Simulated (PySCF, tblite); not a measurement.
# C5H8: changes of charge, electronic excitations, EPR parameters, part 2 of 3

tblite 0.8.0 and PySCF 2.14.0. Atoms count from 0. The steps go on from the part before.

## 8. Geometry optimisation with GFN2-xTB

This step treats C5H8+ (doublet), labelled `[CH2][CH+]C(=C)C` (the label fixes atoms and charge, not where charge and spin sit).

Job settings and geometry (Å):

```
{"job": {"kind": "relax", "xc": "GFN2-xTB", "basis": "xTB"}, "charge": 1, "multiplicity": 2}
C      1.996200    -0.113700    -0.282500
C      0.956700     0.570000     0.267800
C     -0.435600     0.207700     0.195600
C     -1.370100     0.992700     0.796300
C     -0.846400    -0.994700    -0.597700
H      1.807300    -1.004500    -0.892600
H      3.014500     0.227500    -0.162500
H      1.204800     1.461100     0.893400
H     -1.060900     1.847700     1.398200
H     -2.444800     0.747400     0.770200
H     -1.938700    -1.140100    -0.613900
H     -0.381600    -1.909400    -0.206000
H     -0.521300    -0.892600    -1.638700
```

The program printed:

```text
step      E/eV     max force
  0    -386.99245    1.709
  1    -387.04146    0.910
  2    -387.05592    0.361
  3    -387.06528    0.230
  4    -387.06818    0.135
  5    -387.06954    0.100
  6    -387.07075    0.093
  7    -387.07167    0.075
  8    -387.07197    0.047
  9    -387.07211    0.040
 10    -387.07227    0.039
 11    -387.07244    0.039
 12    -387.07260    0.034
 13    -387.07276    0.040
 14    -387.07295    0.052
 15    -387.07317    0.044
 16    -387.07334    0.029
 17    -387.07344    0.024
 18    -387.07349    0.020
 19    -387.07353    0.022
 20    -387.07356    0.015
 21    -387.07358    0.009
 22    -387.05551    0.734
 23    -387.07059    0.337
 24    -387.07579    0.139
 25    -387.07706    0.113
 26    -387.07792    0.060
 27    -387.07817    0.064
 28    -387.07860    0.057
 29    -387.07898    0.079
 30    -387.07941    0.057
 31    -387.07980    0.060
 32    -387.08014    0.048
 33    -387.08041    0.040
 34    -387.08063    0.035
 35    -387.08082    0.037
 36    -387.08101    0.040
 37    -387.08124    0.045
 38    -387.08145    0.039
 39    -387.08161    0.032
 40    -387.08174    0.026
 41    -387.08188    0.035
 42    -387.08206    0.043
 43    -387.08226    0.044
 44    -387.08240    0.032
 45    -387.08250    0.026
 46    -387.08262    0.035
 47    -387.08276    0.034
 48    -387.08290    0.032
 49    -387.08300    0.030
 50    -387.08310    0.035
 51    -387.08327    0.039
 52    -387.08358    0.071
 53    -387.08410    0.098
 54    -387.08471    0.092
 55    -387.08528    0.076
 56    -387.08579    0.060
 57    -387.08620    0.058
 58    -387.08655    0.051
 59    -387.08675    0.032
 60    -387.08687    0.025
 61    -387.08695    0.025
 62    -387.08702    0.026
 63    -387.08712    0.026
 64    -387.08720    0.027
 65    -387.08731    0.028
 66    -387.08741    0.024
 67    -387.08747    0.020
 68    -387.08751    0.014
 69    -387.08755    0.018
 70    -387.08759    0.022
 71    -387.08764    0.019
 72    -387.08768    0.016
 73    -387.08773    0.016
 74    -387.08778    0.017
 75    -387.08785    0.022
 76    -387.08793    0.022
 77    -387.08798    0.015
 78    -387.08802    0.016
 79    -387.08805    0.017
 80    -387.08808    0.013
 81    -387.08811    0.013
 82    -387.08813    0.012
 83    -387.08815    0.012
 84    -387.08817    0.012
 85    -387.08820    0.017
 86    -387.08824    0.022
 87    -387.08831    0.025
 88    -387.08841    0.024
 89    -387.08851    0.024
 90    -387.08860    0.024
 91    -387.08866    0.023
 92    -387.08873    0.023
 93    -387.08881    0.025
 94    -387.08891    0.026
 95    -387.08904    0.025
 96    -387.08914    0.029
 97    -387.08926    0.033
 98    -387.08941    0.036
 99    -387.08957    0.038
100    -387.08973    0.025
101    -387.08990    0.031
102    -387.09016    0.055
103    -387.09030    0.028
104    -387.09046    0.033
105    -387.09052    0.010
106    -387.09054    0.016
107    -387.09056    0.014
108    -387.09058    0.010
109    -387.09060    0.010
```

Along the way: (not every step is listed)

| step | energy from step 0 (eV) | largest force (eV/Å) |
| --- | --- | --- |
| 0 | 0.0000 | 1.7087 |
| 1 | -0.0490 | 0.9102 |
| 2 | -0.0635 | 0.3612 |
| 3 | -0.0728 | 0.2302 |
| 4 | -0.0757 | 0.1353 |
| 5 | -0.0771 | 0.0996 |
| 6 | -0.0783 | 0.0931 |
| 7 | -0.0792 | 0.0750 |
| 8 | -0.0795 | 0.0466 |
| 17 | -0.0810 | 0.0241 |
| 26 | -0.0855 | 0.0596 |
| 35 | -0.0884 | 0.0365 |
| 44 | -0.0899 | 0.0316 |
| 53 | -0.0916 | 0.0978 |
| 62 | -0.0946 | 0.0258 |
| 71 | -0.0952 | 0.0185 |
| 80 | -0.0956 | 0.0135 |
| 89 | -0.0961 | 0.0243 |
| 98 | -0.0970 | 0.0362 |
| 104 | -0.0980 | 0.0333 |
| 105 | -0.0981 | 0.0100 |
| 106 | -0.0981 | 0.0163 |
| 107 | -0.0981 | 0.0142 |
| 108 | -0.0981 | 0.0100 |
| 109 | -0.0981 | 0.0096 |

Close pairs (by a distance rule), those that changed most:

| bond | before (Å) | after (Å) | change (Å) |
| --- | --- | --- | --- |
| C1–H7 | 1.117 | 1.086 | -0.031 |
| C2–C4 | 1.498 | 1.473 | -0.025 |
| C3–H9 | 1.103 | 1.080 | -0.023 |
| C2–C3 | 1.360 | 1.377 | +0.016 |
| C0–H5 | 1.096 | 1.081 | -0.015 |
| C4–H10 | 1.102 | 1.088 | -0.014 |
| C0–C1 | 1.360 | 1.349 | -0.011 |
| C3–H8 | 1.090 | 1.079 | -0.011 |

The end geometry stands in the next job.

## 9. Infrared spectrum with GFN2-xTB

Job settings and geometry (Å):

```
{"job": {"kind": "ir", "xc": "GFN2-xTB", "basis": "xTB"}, "charge": 1, "multiplicity": 2}
C      1.980564    -0.005574    -0.400274
C      0.965340     0.491466     0.336271
C     -0.428742     0.164363     0.195584
C     -1.354132     0.990768     0.791925
C     -0.856708    -1.034350    -0.545106
H      1.827489    -0.573625    -1.307144
H      3.009195     0.175481    -0.126338
H      1.196274     1.225860     1.102038
H     -1.065321     1.791737     1.455436
H     -2.410127     0.884102     0.593692
H     -1.905433    -0.974849    -0.827144
H     -0.748318    -1.923499     0.085945
H     -0.228516    -1.219679    -1.416967
```

The program printed:

```text
mode    cm-1     km/mol
  1      74.8      4.82
  2     108.2      5.55
  3     278.3      0.12
  4     356.2     21.85
  5     392.6      5.23
  6     415.1      4.00
  7     514.1      8.58
  8     566.6     38.88
  9     834.7      2.27
 10     862.9     18.58
 11     897.1     35.65
 12     926.0     44.70
 13     932.0     39.71
 14     946.3     25.46
 15     975.7     26.84
 16    1019.0     20.72
 17    1239.3      1.42
 18    1286.4     16.21
 19    1327.8    247.68
 20    1338.6     32.25
 21    1359.9     48.11
 22    1380.8     20.86
 23    1415.5      5.85
 24    1473.2     36.11
 25    1516.2     28.35
 26    2940.6     30.69
 27    3007.3     24.98
 28    3018.7     13.33
 29    3051.6      7.55
 30    3067.1     50.43
 31    3080.5     36.22
 32    3101.1     27.05
 33    3117.4      7.13
ZPE 280.056  H(298)-E 299.928  G(298)-E 201.473 kJ/mol  S 330.22 J/(mol K)
```

The strongest bands and the atoms that carry them (share of the mass-weighted mode):

| cm⁻¹ | km/mol | atoms |
| --- | --- | --- |
| 567 | 38.9 | H6 28 %, C1 22 %, C2 18 %, H5 12 % |
| 926 | 44.7 | H5 20 %, H9 17 %, H8 15 %, H6 12 % |
| 932 | 39.7 | H8 21 %, H9 20 %, C3 14 %, H5 12 % |
| 1328 | 247.7 | H12 32 %, H11 29 %, H10 22 %, C4 12 % |
| 1360 | 48.1 | H6 30 %, H5 23 %, C1 12 %, C2 11 % |
| 1473 | 36.1 | C2 46 %, C3 33 % |
| 3067 | 50.4 | H5 72 %, H6 22 % |
| 3080 | 36.2 | H9 48 %, H8 47 % |

## 10. Geometry optimisation at PBE0-D3(BJ)/def2-SVP

This step treats C₅H₈+ (doublet), labelled `[CH2][CH+]C(=C)C` (the label fixes atoms and charge, not where charge and spin sit).

Settings changed since step 9:

```diff
@@ -1,2 +1,2 @@
-{"job": {"kind": "ir", "xc": "GFN2-xTB", "basis": "xTB"}, "charge": 1, "multiplicity": 2}
+{"job": {"xc": "PBE0", "basis": "def2-SVP", "d3": "d3bj", "grid": 1, "kind": "geom"}, "charge": 1, "multiplicity": 2}
 C      1.980564    -0.005574    -0.400274
```

The program printed:

```text
step   0  E = -194.61481040  max force = 0.028830
step   1  E = -194.61878840  max force = 0.011450
step   2  E = -194.61950436  max force = 0.002072
step   3  E = -194.61966762  max force = 0.000781
step   4  E = -194.61968998  max force = 0.000307
step   5  E = -194.61969224  max force = 0.000093
optimisation converged
```

Wall time 38 s (1 thread of Arm Neoverse V1, shared host).

The steps of the relaxation:

| step | energy from step 0 (eV) | largest force component (eV/Å) |
| --- | --- | --- |
| 0 | 0.0000 | 1.4825 |
| 1 | -0.1082 | 0.5888 |
| 2 | -0.1277 | 0.1065 |
| 3 | -0.1322 | 0.0402 |
| 4 | -0.1328 | 0.0158 |
| 5 | -0.1328 | 0.0048 |

Distances of close pairs at the start and the end, largest changes first:

| bond | before (Å) | after (Å) | change (Å) |
| --- | --- | --- | --- |
| C0–C1 | 1.349 | 1.377 | +0.028 |
| C2–C3 | 1.377 | 1.403 | +0.026 |
| C1–C2 | 1.439 | 1.423 | -0.016 |
| C3–H8 | 1.079 | 1.094 | +0.015 |
| C3–H9 | 1.080 | 1.095 | +0.015 |
| C0–H6 | 1.080 | 1.094 | +0.014 |
| C2–C4 | 1.473 | 1.486 | +0.014 |
| C0–H5 | 1.081 | 1.094 | +0.013 |

The final coordinates are the input of the step that follows.

| at the end point | value |
| --- | --- |
| point group (found at 0.08 Å tolerance) | C1 |
| rotational constants (GHz, main isotopes) | 8.386, 4.159, 2.829 |
| ⟨S²⟩ | 0.785 |

## 11. Harmonic vibrations (C₅H₈+ (doublet), [CH2][CH+]C(=C)C): PBE0-D3(BJ)/def2-SVP

Job settings and geometry (Å):

```
{"job": {"xc": "PBE0", "basis": "def2-SVP", "d3": "d3bj", "grid": 2, "kind": "hessian"}, "charge": 1, "multiplicity": 2}
C      2.008752    -0.094180    -0.287465
C      0.956521     0.525903     0.347910
C     -0.411583     0.178755     0.165181
C     -1.341707     0.923234     0.906210
C     -0.872295    -0.921915    -0.721123
H      1.861343    -0.904496    -1.007358
H      3.038993     0.212374    -0.083281
H      1.180384     1.338520     1.046628
H     -1.016813     1.719063     1.583672
H     -2.415724     0.728533     0.825390
H     -1.909401    -0.765233    -1.045866
H     -0.851671    -1.872947    -0.157188
H     -0.238688    -1.053455    -1.607716
```

The program printed:

```text
coarse grid: 10392 points
cycle   1  E = -194.5724541212  dE =  5.784e-01  |g| = 1.553e-01  |ddm| = 2.533e+00
cycle   2  E = -194.5758151848  dE = -3.361e-03  |g| = 1.552e-01  |ddm| = 4.455e-01
cycle   3  E = -194.5882737134  dE = -1.246e-02  |g| = 3.814e-02  |ddm| = 1.773e-01
cycle   4  E = -194.5889788856  dE = -7.052e-04  |g| = 2.621e-02  |ddm| = 6.687e-02
cycle   5  E = -194.5895043957  dE = -5.255e-04  |g| = 5.049e-03  |ddm| = 3.235e-02
cycle   6  E = -194.5895703808  dE = -6.599e-05  |g| = 2.943e-03  |ddm| = 1.552e-02
cycle   7  E = -194.5895829227  dE = -1.254e-05  |g| = 1.588e-03  |ddm| = 7.285e-03
cycle   8  E = -194.5895852307  dE = -2.308e-06  |g| = 4.114e-04  |ddm| = 3.009e-03
final grid: 99016 points
cycle   9  E = -194.6197234632  dE = -2.617e-05  |g| = 4.081e-03  |ddm| = 1.948e-02
cycle  10  E = -194.6197238778  dE = -4.146e-07  |g| = 4.057e-03  |ddm| = 8.475e-03
cycle  11  E = -194.6197329535  dE = -9.076e-06  |g| = 6.277e-04  |ddm| = 4.521e-03
cycle  12  E = -194.6197331630  dE = -2.095e-07  |g| = 1.048e-04  |ddm| = 6.401e-04
cycle  13  E = -194.6197331702  dE = -7.222e-09  |g| = 5.063e-05  |ddm| = 1.478e-04
cycle  14  E = -194.6197331725  dE = -2.258e-09  |g| = 2.573e-05  |ddm| = 8.224e-05
cycle  15  E = -194.6197331735  dE = -1.069e-09  |g| = 1.269e-05  |ddm| = 6.440e-05
cycle  16  E = -194.6197331738  dE = -2.970e-10  |g| = 6.363e-06  |ddm| = 3.503e-05
cycle  17  E = -194.6197331739  dE = -6.105e-11  |g| = 1.641e-06  |ddm| = 2.039e-05
converged SCF energy = -194.6197331739

mode    cm-1
  1      29.0
  2     148.2
  3     293.6
  4     386.4
  5     420.7
  6     446.1
  7     537.7
  8     581.0
  9     828.5
 10     932.8
 11     968.0
 12     989.1
 13     992.9
 14    1024.9
 15    1041.9
 16    1073.7
 17    1292.8
 18    1321.9
 19    1357.6
 20    1400.5
 21    1415.3
 22    1473.4
 23    1485.6
 24    1508.9
 25    1649.8
 26    3050.0
 27    3151.6
 28    3170.0
 29    3179.9
 30    3200.8
 31    3207.8
 32    3294.3
 33    3296.8
ZPE 293.993  H(298)-E 313.345  G(298)-E 215.367 kJ/mol  S 328.62 J/(mol K)
```

Run time: 7.2 min. Hardware: 1 thread of Arm Neoverse V1, shared host; peak memory 1.8 GiB.

Zero-point energy 293.99 kJ/mol (xTB gave 280.06).

## 12. Single point (C₅H₈): wB97X-D3(BJ)/ma-def2-TZVP

Geometry: PBE0-D3(BJ)/def2-SVP, that of another charge or spin state.

Settings changed since step 11:

```diff
@@ -1,2 +1,2 @@
-{"job": {"xc": "PBE0", "basis": "def2-SVP", "d3": "d3bj", "grid": 2, "kind": "hessian"}, "charge": 1, "multiplicity": 2}
+{"job": {"kind": "sp", "xc": "wB97X", "basis": "ma-def2-TZVP", "d3": "d3bj", "grid": 2}, "charge": 0, "multiplicity": 1}
 C      2.008752    -0.094180    -0.287465
```

The program printed:

```text
coarse grid: 10392 points
cycle   1  E = -195.4710476854  dE =  5.293e-01  |g| = 2.217e-01  |ddm| = 2.633e+00
cycle   2  E = -195.4864708980  dE = -1.542e-02  |g| = 9.169e-02  |ddm| = 4.279e-01
cycle   3  E = -195.4884592329  dE = -1.988e-03  |g| = 3.856e-02  |ddm| = 1.220e-01
cycle   4  E = -195.4888458087  dE = -3.866e-04  |g| = 1.337e-02  |ddm| = 6.215e-02
cycle   5  E = -195.4888952868  dE = -4.948e-05  |g| = 2.951e-03  |ddm| = 1.453e-02
cycle   6  E = -195.4889000828  dE = -4.796e-06  |g| = 5.554e-04  |ddm| = 8.120e-03
final grid: 99016 points
cycle   7  E = -195.4726658852  dE = -4.049e-05  |g| = 2.550e-03  |ddm| = 9.096e-02
cycle   8  E = -195.4726671527  dE = -1.267e-06  |g| = 1.440e-03  |ddm| = 1.060e-02
cycle   9  E = -195.4726676366  dE = -4.840e-07  |g| = 2.433e-04  |ddm| = 1.741e-03
cycle  10  E = -195.4726676538  dE = -1.716e-08  |g| = 1.571e-04  |ddm| = 8.345e-04
cycle  11  E = -195.4726676602  dE = -6.381e-09  |g| = 2.458e-05  |ddm| = 1.530e-04
converged SCF energy = -195.4726676602
```

It took 10 s on 1 thread of Arm Neoverse V1, shared host; peak memory 0.75 GiB.

## 13. Single point (C5H8+ (doublet), [CH2][CH+]C(=C)C): wB97X-D3(BJ)/ma-def2-TZVP

Geometry: PBE0-D3(BJ)/def2-SVP.

Settings changed since step 12:

```diff
@@ -1,2 +1,2 @@
-{"job": {"kind": "sp", "xc": "wB97X", "basis": "ma-def2-TZVP", "d3": "d3bj", "grid": 2}, "charge": 0, "multiplicity": 1}
+{"job": {"kind": "sp", "xc": "wB97X", "basis": "ma-def2-TZVP", "d3": "d3bj", "grid": 2}, "charge": 1, "multiplicity": 2}
 C      2.008752    -0.094180    -0.287465
```

The program printed:

```text
final grid: 99016 points
cycle   1  E = -195.1539064191  dE = -2.676e-02  |g| = 1.382e-01  |ddm| = 4.475e-01
cycle   2  E = -195.1607958376  dE = -6.889e-03  |g| = 8.628e-02  |ddm| = 2.121e-01
cycle   3  E = -195.1647825948  dE = -3.987e-03  |g| = 1.657e-02  |ddm| = 7.920e-02
cycle   4  E = -195.1651215143  dE = -3.389e-04  |g| = 9.234e-03  |ddm| = 1.754e-02
cycle   5  E = -195.1654391069  dE = -3.176e-04  |g| = 2.771e-03  |ddm| = 2.965e-02
cycle   6  E = -195.1654676277  dE = -2.852e-05  |g| = 1.216e-03  |ddm| = 9.521e-03
cycle   7  E = -195.1654697544  dE = -2.127e-06  |g| = 3.643e-04  |ddm| = 3.255e-03
cycle   8  E = -195.1654700301  dE = -2.757e-07  |g| = 1.207e-04  |ddm| = 1.108e-03
cycle   9  E = -195.1654700641  dE = -3.398e-08  |g| = 7.631e-05  |ddm| = 3.700e-04
cycle  10  E = -195.1654700786  dE = -1.455e-08  |g| = 4.054e-05  |ddm| = 1.764e-04
cycle  11  E = -195.1654700870  dE = -8.360e-09  |g| = 2.630e-05  |ddm| = 1.200e-04
converged SCF energy = -195.1654700870
```

It took 27 s on 1 thread of Arm Neoverse V1, shared host; peak memory 0.81 GiB.

(Continued in part 3 of 3.)
